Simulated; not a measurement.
**HMgSi, doublet: stretch scan**

Starting geometry (PBE0/def2-TZVP stationary point for this spin, not checked as a minimum):

```xyz
3

Si    0.0000    0.0000    2.3103
Mg    0.0000    0.0000   -0.3003
H     0.0000    0.0000   -2.0100
```

From there H3 moves along the line of the two atoms named below, all else staying in place; atoms are numbered as listed. Energies are in kcal/mol, counted from the starting geometry at the same level.

Basis 6-31G. Correlated methods freeze the noble-gas cores. Active spaces: valence = (7e, 9o) chosen from the atoms' valence shells. The metal's outer-core shells are frozen, which leaves out core–valence correlation.

For open shells CISD and CISDTQ are restricted-active-space CI with the open shells as a complete middle space. Runs in a small pair space aren't shown, since their orbitals change along the scan. The reference follows the lowest state, whose symmetry changes from Π to Σ⁻ or Δ between 2.779 and 3.187.

Full CI is exact within this basis and frozen core; it isn't the basis-set limit.

| distance Mg2-H3 (Å) | full CI | unpaired electrons (full CI) | error CISDTQ | error CASSCF (valence space) | error NEVPT2 (valence space) | error MRCISD (valence space) | error MRCISD+Q (valence space) |
| --- | --- | --- | --- | --- | --- | --- | --- |
| 1.393 | 19.6 | 1.06 | 0.0 | 0.0 | 0.0 | 0.0 | 0.0 |
| 1.576 | 3.8 | 1.07 | 0.0 | 0.1 | 0.0 | 0.0 | 0.0 |
| 1.710 | 0.0 | 1.07 | 0.0 | 0.0 | 0.0 | 0.0 | 0.0 |
| 1.841 | 0.1 | 1.08 | 0.0 | -0.1 | 0.0 | 0.0 | 0.0 |
| 2.065 | 5.1 | 1.09 | 0.0 | -0.2 | -0.1 | 0.0 | 0.0 |
| 2.417 | 17.5 | 1.16 | 0.1 | -0.5 | -0.2 | 0.0 | 0.0 |
| 2.779 | 30.1 | 1.33 | 0.2 | -0.5 | -0.2 | 0.0 | 0.0 |
| 3.187 | 34.5 | 3.24 | 0.8 | 0.3 | -0.1 | -0.1 | -0.1 |
| 3.850 | 32.9 | 3.29 | 0.8 | 0.1 | -0.2 | -0.1 | -0.2 |
| 4.509 | 32.5 | 3.31 | 0.8 | 0.1 | -0.2 | -0.1 | -0.2 |
| 5.868 | 32.5 | 3.31 | 0.8 | 0.1 | -0.2 | -0.1 | -0.2 |

Unpaired electrons are Σ n²(2−n)² over natural occupations. Errors are those of relative energies. In total energy the starting point itself misses full CI by: CISDTQ 0.1, CASSCF (valence space) 10.8, NEVPT2 (valence space) 3.5, MRCISD (valence space) 0.3, MRCISD+Q (valence space) 0.1 kcal/mol.

Spread of the error over the points with a reference, to 5.868 Å (largest less smallest): MRCISD (valence space) 0.1, MRCISD+Q (valence space) 0.2, NEVPT2 (valence space) 0.2, CASSCF (valence space) 0.7, CISDTQ 0.8 kcal/mol.

MRCISD+Q (valence space) stays parallel to the reference within 0.2 kcal/mol over the points shown.

Timing: 264 timed runs behind this (inputs of 3 atoms) took 0.57 to 85 s of wall time each (median 4.7 s), on one thread of Arm Neoverse V1. Of these: PBE0/6-31G (10 runs), 2.4 to 6.5 s each; PBE/6-31G (9 runs), 4 to 10 s each. Launch command: `dft run in.yaml --threads 1 --pin off --events-out ev --progress --plain --max-ram 2393MiB`. The times give a sense of scale, and aren't a controlled comparison. The hosts were shared, and the program was a development build.
